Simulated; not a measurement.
# Cost against result

Saddle point of C3H8O, closed shell (C₃H₈O (CCCO) → C₃H₆ (C=CC) + H₂O; bonds formed: O1–H8; bonds broken: O1–C2, C5–H8), PBE0-D4/def2-TZVP structure:

```xyz
12
angstrom
O -1.3169 -1.3119 -0.6797
C -0.6496 0.4214 -0.7621
H -0.7182 0.5786 -1.8334
H -1.4541 0.8671 -0.1871
C 0.5871 0.1093 -0.1578
C 0.8535 0.4552 1.2839
H 1.4485 0.0920 -0.8216
H -0.1325 -1.1058 -0.3104
H -1.3858 -1.7301 -1.5489
H 1.2367 1.4742 1.4104
H 1.5893 -0.2213 1.7247
H -0.0580 0.3710 1.8821
```

Barriers are electronic and count from the start structure reached by relaxing down the imaginary mode.

Program: an electronic-structure code. Basis: as named in each row. Cores are frozen in the correlated methods. B3LYP uses VWN-RPA correlation. Extrapolation: Hartree–Fock as exp(−7.88 √X), correlation as X^−2.97.

Times are rough, for one single point on 4 threads of a shared host (Arm Neoverse V1).

The estimate by CCSD(T) at an estimated basis limit (MP2 extrapolated from triple and quadruple zeta, plus CCSD(T) − MP2 in triple zeta) is 71.89 kcal/mol.

```json
{"method": "HF", "basis": "STO-3G", "time (s)": "under 1", "barrier (kcal/mol)": "132.00", "method less estimate": "60.12"}
{"method": "PBE-D4", "basis": "STO-3G", "time (s)": "under 1", "barrier (kcal/mol)": "72.32", "method less estimate": "0.43"}
{"method": "SPW92", "basis": "def2-SVP", "time (s)": "under 1", "barrier (kcal/mol)": "62.27", "method less estimate": "-9.62"}
{"method": "B3LYP-D4", "basis": "6-31G", "time (s)": "under 1", "barrier (kcal/mol)": "65.60", "method less estimate": "-6.29"}
{"method": "PBE-D4", "basis": "def2-SVP", "time (s)": "under 1", "barrier (kcal/mol)": "63.51", "method less estimate": "-8.38"}
{"method": "PBE0-D4", "basis": "def2-SVP", "time (s)": "under 1", "barrier (kcal/mol)": "72.18", "method less estimate": "0.30"}
{"method": "SPW92", "basis": "def2-TZVPP", "time (s)": "under 1", "barrier (kcal/mol)": "60.15", "method less estimate": "-11.73"}
{"method": "PBE-D4", "basis": "def2-TZVPP", "time (s)": "2", "barrier (kcal/mol)": "61.40", "method less estimate": "-10.49"}
{"method": "BLYP-D4", "basis": "def2-TZVPP", "time (s)": "2", "barrier (kcal/mol)": "61.40", "method less estimate": "-10.48"}
{"method": "B3LYP-D4", "basis": "def2-TZVPP", "time (s)": "2", "barrier (kcal/mol)": "68.41", "method less estimate": "-3.47"}
{"method": "BHLYP-D4", "basis": "def2-TZVPP", "time (s)": "2", "barrier (kcal/mol)": "77.76", "method less estimate": "5.87"}
{"method": "PBE0-D4", "basis": "def2-TZVPP", "time (s)": "2", "barrier (kcal/mol)": "69.93", "method less estimate": "-1.95"}
{"method": "CAM-B3LYP-D4", "basis": "def2-TZVPP", "time (s)": "2", "barrier (kcal/mol)": "71.85", "method less estimate": "-0.03"}
{"method": "wB97M-V", "basis": "def2-SVP", "time (s)": "3", "barrier (kcal/mol)": "73.02", "method less estimate": "1.13"}
{"method": "r2SCAN-D4", "basis": "def2-TZVPP", "time (s)": "3", "barrier (kcal/mol)": "66.68", "method less estimate": "-5.21"}
{"method": "r2SCAN0-D4", "basis": "def2-TZVPP", "time (s)": "3", "barrier (kcal/mol)": "72.70", "method less estimate": "0.82"}
{"method": "CCSD(T)", "basis": "def2-SVP", "time (s)": "4", "barrier (kcal/mol)": "77.22", "method less estimate": "5.33"}
{"method": "B2PLYP", "basis": "def2-TZVPP", "time (s)": "4", "barrier (kcal/mol)": "69.64", "method less estimate": "-2.25"}
{"method": "RPA on PBE", "basis": "def2-TZVPP", "time (s)": "4", "barrier (kcal/mol)": "70.83", "method less estimate": "-1.05"}
{"method": "PBE-QIDH", "basis": "def2-TZVPP", "time (s)": "4", "barrier (kcal/mol)": "74.12", "method less estimate": "2.23"}
{"method": "wB97X-V", "basis": "def2-TZVPP", "time (s)": "6", "barrier (kcal/mol)": "73.72", "method less estimate": "1.83"}
{"method": "wB97M-V", "basis": "def2-TZVPP", "time (s)": "6", "barrier (kcal/mol)": "70.95", "method less estimate": "-0.94"}
{"method": "B97M-V", "basis": "def2-TZVPP", "time (s)": "7", "barrier (kcal/mol)": "70.63", "method less estimate": "-1.25"}
{"method": "MP2", "basis": "def2-QZVPP", "time (s)": "24", "barrier (kcal/mol)": "70.45", "method less estimate": "-1.43"}
{"method": "CCSD(T)", "basis": "def2-TZVPP", "time (s)": "100", "barrier (kcal/mol)": "72.53", "method less estimate": "0.65"}
```

All methods are single points on the PBE0-D4 structures.

T1 diagnostic: at most 0.017.
